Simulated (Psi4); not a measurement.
**SiH4O2 (SMILES O[SiH2]O) at CAM-B3LYP/def2-SVPD**

Aim: the vertical ionisation energy of SiH4O2 at CAM-B3LYP/def2-SVPD, from 2 runs. Input form: a Python script.

The calculation is run with Psi4 1.11.

1 further run of the same task is left out (set aside as unsound or not needed).

### Step 1. The structure to begin with

The species is SiH4O2 (7 atoms), meant as a singlet with charge 0. As SMILES, `O[SiH2]O`. The coordinates come from a PBE0-D4/def2-TZVP relaxation. This is one conformer, not always the lowest.

Bond lengths: O1–Si2 1.642 Å, Si2–O3 1.642 Å, O1–H4 0.958 Å, Si2–H5 1.481 Å, Si2–H6 1.481 Å, O3–H7 0.958 Å. Angles: O1–Si2–O3 113.5°, O1–Si2–H5 111.5°, O1–Si2–H6 103.9°, O3–Si2–H5 103.9°, O3–Si2–H6 111.5°, Si2–O1–H4 117.7°, Si2–O3–H7 117.7°, H5–Si2–H6 112.9°.

### Step 2. Energy and gradient at CAM-B3LYP/def2-SVPD

Input file calc.py:

```python
import psi4

psi4.set_memory(2200000000)
psi4.set_num_threads(1)
psi4.core.set_output_file('psi4.out', False)

geom = psi4.geometry("""
0 1
O     -1.385150    -0.243860    -0.354380
Si     0.051410     0.422210     0.079240
O      1.274030    -0.668570     0.183160
H     -1.456660    -0.615580    -1.234790
H      0.526670     1.393040    -0.933360
H     -0.229300     1.048860     1.391580
H      1.219010    -1.336090     0.868560
symmetry c1
no_reorient
no_com
""")

psi4.set_options({
    'reference': 'rks',
    'puream': True,
    'e_convergence': 1e-09,
    'd_convergence': 1e-08,
    'scf_type': 'pk',
    'dft_radial_points': 99,
    'dft_spherical_points': 590,
})

e, wfn = psi4.gradient("cam-b3lyp/def2-SVPD", molecule=geom, return_wfn=True)
print('gradient / Eh bohr^-1')
print(e.np.round(6))
print(f'energy = {wfn.energy():.10f} Eh')
```

Command:

```console
$ python calc.py
```

psi4.out:

```text
[...]
  Running in c1 symmetry.
[...]
  Nuclear repulsion =  120.473951977127712
[...]
  Multiplicity = 1
[...]
  Nalpha       = 17
  Nbeta        = 17
[...]
    Number of basis functions: 102
[...]
   @RKS iter   1:  -441.92700522153433   -3.17641e-01   8.32407e-03 DIIS/ADIIS
[...]
   @RKS iter  10:  -442.19615234696380   -2.95586e-12   2.87852e-09 DIIS
[...]
    Orbital Energies [Eh]
    ---------------------
    Doubly Occupied:
       1A    -66.239676     2A    -19.224123     3A    -19.224121
       4A     -5.397938     5A     -3.762198     6A     -3.760741
       7A     -3.759138     8A     -1.094785     9A     -1.073793
      10A     -0.663172    11A     -0.607517    12A     -0.503065
      13A     -0.477159    14A     -0.473224    15A     -0.410901
      16A     -0.403064    17A     -0.382082
[...]
  @RKS Final Energy:  -442.19615234696380
   => Energetics <=
    Nuclear Repulsion Energy =            120.4739519771277116
    One-Electron Energy =                -850.0417827547248635
    Two-Electron Energy =                 316.9894741980328376
    DFT Exchange-Correlation Energy =     -29.6177957673995138
    Empirical Dispersion Energy =           0.0000000000000000
    VV10 Nonlocal Energy =                  0.0000000000000000
    Total Energy =                       -442.1961523469637996
[...]
 Multipole Moments:
 ------------------------------------------------------------------------------------
     Multipole            Electronic (a.u.)      Nuclear  (a.u.)        Total (a.u.)
 ------------------------------------------------------------------------------------
 L = 1.  Multiply by 2.5417464519 to convert [e a0] to [Debye]
 Dipole X            :          0.1658492           -0.2069250           -0.0410758
 Dipole Y            :          1.3601814           -1.6974843           -0.3373029
 Dipole Z            :          0.2549926           -0.3182488           -0.0632562
 Magnitude           :                                                    0.3456325
[...]
  -Total Gradient:
     Atom            X                  Y                   Z
    ------   -----------------  -----------------  -----------------
       1        0.011365460886     0.005540634955     0.003280338891
       2       -0.002476072871    -0.020299065448    -0.003804057253
       3       -0.009613495289     0.008808399634    -0.000577372796
       4        0.002689294707     0.002065675540     0.002897049169
       5        0.000325368917     0.000075686633     0.000315899561
       6       -0.000284158740     0.000257919016    -0.000255651765
       7       -0.002007791989     0.003539294966    -0.001858355351
[...]
```

The script printed:

```text
gradient / Eh bohr^-1
[[ 1.1365e-02  5.5410e-03  3.2800e-03]
 [-2.4760e-03 -2.0299e-02 -3.8040e-03]
 [-9.6130e-03  8.8080e-03 -5.7700e-04]
 [ 2.6890e-03  2.0660e-03  2.8970e-03]
 [ 3.2500e-04  7.6000e-05  3.1600e-04]
 [-2.8400e-04  2.5800e-04 -2.5600e-04]
 [-2.0080e-03  3.5390e-03 -1.8580e-03]]
energy = -442.1961523470 Eh
```

Wall time 29 s (1 thread of AMD EPYC 7B13 (Zen 3), shared host); peak memory 1.1 GiB.

### Step 3. The doublet cation: the energy at UCAM-B3LYP/def2-SVPD

Input file h4o2si.xyz:

```xyz
7
H4O2Si
O     -1.385150    -0.243860    -0.354380
Si     0.051410     0.422210     0.079240
O      1.274030    -0.668570     0.183160
H     -1.456660    -0.615580    -1.234790
H      0.526670     1.393040    -0.933360
H     -0.229300     1.048860     1.391580
H      1.219010    -1.336090     0.868560
```

Input file h4o2si.py:

```python
import psi4

psi4.set_memory('2200 MB')
psi4.set_num_threads(1)
psi4.set_output_file('output.dat', False)

with open('h4o2si.xyz') as f:
    atoms = ''.join(f.readlines()[2:])
molecule = psi4.geometry('1 2\n' + atoms + 'symmetry c1\nno_reorient\nno_com')

psi4.set_options({
    'basis': 'def2-SVPD',
    'reference': 'uks',
    'puream': True,
    'e_convergence': 1e-09,
    'd_convergence': 1e-08,
    'scf_type': 'pk',
    'dft_radial_points': 99,
    'dft_spherical_points': 590,
    'maxiter': 100,
})

result, w = psi4.energy("cam-b3lyp", molecule=molecule, return_wfn=True)
psi4.oeprop(w, "QUADRUPOLE", "WIBERG_LOWDIN_INDICES", "LOWDIN_CHARGES", title="CAM-B3LYP")
print(f'total energy {result:.8f} hartree = {result * 27.211386:.5f} eV')
```

Command:

```console
$ python h4o2si.py
```

output.dat:

```text
[...]
  Running in c1 symmetry.
[...]
  Nuclear repulsion =  120.473951977127712
[...]
  Multiplicity = 2
[...]
  Nalpha       = 17
  Nbeta        = 16
[...]
    Number of basis functions: 102
[...]
   @UKS iter   1:  -441.51275057166953    9.66141e-02   7.90385e-03 DIIS/ADIIS
[...]
   @UKS iter  18:  -441.76978847688343   -1.81899e-12   1.66402e-09 DIIS
[...]
   @S^2 Observed:                7.625015923E-01
[...]
    Orbital Energies [Eh]
    ---------------------
    Alpha Occupied:
       1A    -66.519019     2A    -19.497071     3A    -19.497055
       4A     -5.677666     5A     -4.042144     6A     -4.039819
       7A     -4.039554     8A     -1.358993     9A     -1.337660
      10A     -0.930758    11A     -0.866761    12A     -0.788527
      13A     -0.754360    14A     -0.728770    15A     -0.688263
      16A     -0.680081    17A     -0.663453
    Alpha Virtual:
      18A     -0.171895    19A     -0.156100    20A     -0.119267
      21A     -0.110563    22A     -0.090299    23A     -0.089377
      24A     -0.039360    25A     -0.037587    26A     -0.023256
[...]
  @UKS Final Energy:  -441.76978847688343
   => Energetics <=
    Nuclear Repulsion Energy =            120.4739519771277116
    One-Electron Energy =                -840.9392033788257095
    Two-Electron Energy =                 308.0883004069053754
    DFT Exchange-Correlation Energy =     -29.3928374820908545
    Empirical Dispersion Energy =           0.0000000000000000
    VV10 Nonlocal Energy =                  0.0000000000000000
    Total Energy =                       -441.7697884768834342
[...]
 Multipole Moments:
 ------------------------------------------------------------------------------------
     Multipole            Electronic (a.u.)      Nuclear  (a.u.)        Total (a.u.)
 ------------------------------------------------------------------------------------
 L = 1.  Multiply by 2.5417464519 to convert [e a0] to [Debye]
 Dipole X            :          0.2402610           -0.2069250            0.0333360
 Dipole Y            :          1.9717921           -1.6974843            0.2743079
 Dipole Z            :          0.3696913           -0.3182488            0.0514425
 Magnitude           :                                                    0.2810737
 L = 2.  Multiply by 1.3450342976 to convert [e a0^2] to [Debye ang]
 Quadrupole XX       :       -132.1297094          115.3780659          -16.7516436
 Quadrupole XY       :         14.4800779          -14.4518514            0.0282265
[...]
```

On the terminal:

```text
total energy -441.76978848 hartree = -12021.16824 eV
```

Wall time 54 s (1 thread of AMD EPYC 7B13 (Zen 3), shared host); peak memory 1.1 GiB.

### Step 4. What came out

At CAM-B3LYP/def2-SVPD:

| quantity | value |
| --- | --- |
| singlet SiH4O2: total energy | -442.19615 Eh |
| singlet SiH4O2: dipole moment | 0.88 D |
| singlet SiH4O2: HOMO energy | -10.40 eV |
| singlet SiH4O2: LUMO energy | 0.71 eV |
| singlet SiH4O2: HOMO–LUMO gap | 11.10 eV |
| singlet SiH4O2: largest force on an atom | 1.070 eV/Å |
| doublet cation: total energy | -441.76979 Eh |
| doublet cation: HOMO energy (highest over α and β) | -17.22 eV |
| doublet cation: LUMO energy (lowest over α and β) | -12.81 eV |
| doublet cation: ⟨S²⟩ | 0.763 |
| vertical ionisation energy (to the doublet cation) | 11.602 eV |

In words: The vertical ionisation energy comes to 11.60 eV (1119 kJ/mol). The largest force (singlet SiH4O2) is 1.07 eV/Å: the shape isn't a stationary point for this species at this level. The negative HOMO energy of the first species, 10.40 eV, lies 1.20 eV below that difference.
